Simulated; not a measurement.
Input:

Input:
```yaml
crystal:
  periodic: [false, false, false]
  atoms:
    - {symbol: O, position_ang: [0.13599357, 0.55950266, -0.34160035]}
    - {symbol: O, position_ang: [-0.15958912, -0.65619836, 0.39793467]}
    - {symbol: H, position_ang: [1.05373037, 0.81572862, -0.07966861]}
    - {symbol: H, position_ang: [-0.34774107, -1.27257644, -0.34513535]}
    - {symbol: H, position_ang: [-0.51722487, 1.23041339, -0.02587059]}
basis:
  gaussian:
    orbitals: def2-TZVP
hamiltonian:
  xc: {name: PBE0}
total_charge: 1
```

What final total energy does it print?

-151.72163 Eh (PBE0/def2-TZVP). The basis has 80 functions.
